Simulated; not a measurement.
Input file:

```yaml
crystal:
  periodic: [false, false, false]
  atoms:
    - {symbol: C, position_ang: [0.000000, 0.000000, 1.641882]}
    - {symbol: Li, position_ang: [0.000000, 0.000000, -3.511118]}
    - {symbol: H, position_ang: [0.000000, 0.876160, 2.306937]}
    - {symbol: H, position_ang: [0.000000, -0.876160, 2.306937]}
basis:
  gaussian: {orbitals: 6-31G}
magnetization: {spin_polarized: false, initial_magnetization: 1}
hamiltonian: {pseudopotentials: {relativity: none}}
correlation: {method: fic_mrcisd_q_relaxed, electrons: all, active_space: {window: {electrons: 3, orbitals: 7}, states: [{multiplicity: 2, weights: [0.5, 0.5, 1, 1]}, {multiplicity: 4, weights: [1]}], root: 0}}
```

```sh
$ dft run in.yaml --threads 1 --pin off --events-out ev --progress --plain --max-ram 2393MiB
```

Log:

```
475 factors; integrals over basis functions are off by at most 1.2e-7 eV
mean field evaluation 1: about -1255.1608 eV, gradient 2.2e1 eV
mean field evaluation 2: about -1255.1598 eV, gradient 2.2e1 eV
mean field evaluation 4: about -1259.2943 eV, gradient 6.9e0 eV
mean field evaluation 8: about -1259.5068 eV, gradient 5.3e-1 eV
mean field evaluation 16: about -1259.5081 eV, gradient 2.4e-6 eV
mean field evaluation 32: about -1253.5295 eV, gradient 1.3e-1 eV
mean field evaluation 64: about -1251.9130 eV, gradient 9.7e0 eV
mean field evaluation 96: about -1253.8264 eV, gradient 2.1e0 eV
mean field evaluation 128: about -1259.5066 eV, gradient 4.4e-1 eV
mean field -1259.50814972 eV, -46.2860707769 hartree, gradient 2.6e-6 eV, S^2 0.750000; 9 other end points of the search recorded, 0 dependent functions left out
reference -1259.50814972 eV, -46.2860707769 hartree; 6, 5 occupied and 16, 17 virtual orbitals, 475 factors
state -1260.68469563 eV, -46.3293080417 hartree
state -1260.03679516 eV, -46.3054981385 hartree
state -1258.82086265 eV, -46.2608134429 hartree
state -1258.74676393 eV, -46.2580903653 hartree
contracted CI cycle   1: correlation -0.00000000 eV, -0.0000000000 hartree, residual 1.10e1 eV
...
state -1260.68469563 eV, -46.3293080417 hartree; corrected -1262.65427617 eV, -46.4016887914 hartree
...
state -1260.03679516 eV, -46.3054981385 hartree; corrected -1261.98012502 eV, -46.3769141935 hartree
...
state -1258.82086265 eV, -46.2608134429 hartree; corrected -1260.81894423 eV, -46.3342415866 hartree
...
state -1258.74676393 eV, -46.2580903653 hartree; corrected -1260.71251023 eV, -46.3303302095 hartree
state -1260.67080781 eV, -46.3287976735 hartree
...
state -1260.67080781 eV, -46.3287976735 hartree; corrected -1262.63859309 eV, -46.4011124488 hartree
state -1260.66450226 eV, -46.3285659491 hartree
state -1260.08154657 eV, -46.3071427225 hartree
state -1258.79732235 eV, -46.2599483529 hartree
state -1258.28166047 eV, -46.2409981285 hartree
...
state -1260.66450226 eV, -46.3285659491 hartree; corrected -1262.65483440 eV, -46.4017093061 hartree
...
state -1260.08154657 eV, -46.3071427225 hartree; corrected -1261.98199801 eV, -46.3769830246 hartree
...
state -1258.79732235 eV, -46.2599483529 hartree; corrected -1260.81963564 eV, -46.3342669954 hartree
...
state -1258.28166047 eV, -46.2409981285 hartree; corrected -1260.38456121 eV, -46.3182783052 hartree
state -1260.65077180 eV, -46.3280613639 hartree
...
state -1260.65077180 eV, -46.3280613639 hartree; corrected -1262.63913363 eV, -46.4011323132 hartree
state -1260.68469563 eV, -46.3293080417 hartree; corrected -1262.65427617 eV, -46.4016887914 hartree
state -1260.03679516 eV, -46.3054981385 hartree; corrected -1261.98012502 eV, -46.3769141935 hartree
state -1258.82086265 eV, -46.2608134429 hartree; corrected -1260.81894423 eV, -46.3342415866 hartree
state -1258.74676393 eV, -46.2580903653 hartree; corrected -1260.71251023 eV, -46.3303302095 hartree
state -1260.67080781 eV, -46.3287976735 hartree; corrected -1262.63859309 eV, -46.4011124488 hartree
state -1260.67021417 eV, -46.3287758579 hartree
state -1260.02513916 eV, -46.3050697883 hartree
state -1258.80259021 eV, -46.2601419431 hartree
state -1258.31104377 eV, -46.2420779447 hartree
...
state -1260.67021417 eV, -46.3287758579 hartree; corrected -1262.65468692 eV, -46.4017038861 hartree
...
state -1260.02513916 eV, -46.3050697883 hartree; corrected -1261.98084112 eV, -46.3769405098 hartree
...
state -1258.80259021 eV, -46.2601419431 hartree; corrected -1260.81991098 eV, -46.3342771140 hartree
...
contracted CI cycle  18: correlation -1.98169842 eV, -0.0728260735 hartree, residual 5.46e-4 eV
state -1258.31104377 eV, -46.2420779447 hartree; corrected -1260.38140217 eV, -46.3181622127 hartree
state -1260.65663527 eV, -46.3282768423 hartree
contracted CI cycle   1: correlation 0.00000000 eV, 0.0000000000 hartree, residual 1.11e1 eV
contracted CI cycle   2: correlation -1.81750760 eV, -0.0667921725 hartree, residual 2.00e0 eV
contracted CI cycle   3: correlation -1.89832911 eV, -0.0697623080 hartree, residual 5.84e-1 eV
contracted CI cycle   4: correlation -1.90548949 eV, -0.0700254472 hartree, residual 1.74e-1 eV
contracted CI cycle   5: correlation -1.90613244 eV, -0.0700490751 hartree, residual 6.14e-2 eV
contracted CI cycle   6: correlation -1.90621511 eV, -0.0700521133 hartree, residual 1.98e-2 eV
contracted CI cycle   7: correlation -1.90622271 eV, -0.0700523926 hartree, residual 6.39e-3 eV
contracted CI cycle   8: correlation -1.90622362 eV, -0.0700524260 hartree, residual 2.22e-3 eV
contracted CI cycle   9: correlation -1.90622371 eV, -0.0700524294 hartree, residual 6.20e-4 eV
state -1260.65663527 eV, -46.3282768423 hartree; corrected -1262.63886813 eV, -46.4011225565 hartree
state -1260.68469563 eV, -46.3293080417 hartree; corrected -1262.65427617 eV, -46.4016887914 hartree
state -1260.03679516 eV, -46.3054981385 hartree; corrected -1261.98012502 eV, -46.3769141935 hartree
state -1258.82086265 eV, -46.2608134429 hartree; corrected -1260.81894423 eV, -46.3342415866 hartree
state -1258.74676393 eV, -46.2580903653 hartree; corrected -1260.71251023 eV, -46.3303302095 hartree
state -1260.67080781 eV, -46.3287976735 hartree; corrected -1262.63859309 eV, -46.4011124488 hartree
1 active orbitals were swapped for others, from the solution at -1259.52569454 eV, -46.2867155373 hartree to that at -1259.52948625 eV, -46.2868548798 hartree; typed "places" are swapped only where nearly empty or full, and so, without "given_window_search", are "orbital_numbers", "shells" and a window whose orbitals a file names under [Active]
the orbitals are reached from a further start. From the first start the search ends at -1259.52948625 eV, -46.2868548798 hartree
Total energy: -1262.65427617 eV, -46.4016887914 hartree
```

Natural occupations, averaged over the states: 1.1345 0.8882 0.5002 0.2497 0.2222 0.0032 0.0019.

Ran on 1 thread of AMD EPYC 7B13, shared host: 15 s wall, 0.19 GiB peak host memory.
